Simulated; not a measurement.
Chalcopyrite ZnSnAs₂

These are RPBE (PAW) values and carry that method's errors.

Numerical settings: plane-wave cutoff 520 eV, scalar-relativistic PAW data made under PBE.

Cell (relaxed at this level):

Space group I-42d (No. 122); a = b = 6.0049 Å, c = 12.0497 Å, α = β = γ = 90.00°

| atom | site | symmetry | x | y | z |
|---|---|---|---|---|---|
| Zn | 4a | -4.. | 0.0000 | 0.0000 | 0.0000 |
| Sn | 4b | -4.. | 0.0000 | 0.0000 | 0.5000 |
| As | 8d | .2. | 0.2281 | 0.2500 | 0.1250 |
(The calculation used a cell of 8 atoms; values per cell refer to that cell.)

```json
{
  "equilibrium_volume_per_atom": "27.16 Å³/atom",
  "lattice_parameter_a": "6.005 Å",
  "lattice_parameter_c": "12.050 Å"
}
```

Note: the volume lies 8 % above that of the published cell; the bulk modulus comes from volumes at which shape and atoms were relaxed.

Spin–orbit coupling is not included.

Static lattice: no zero-point or thermal effects.

The result took very roughly 50 core-minutes.

The program is a quantum-chemistry and plane-wave code.
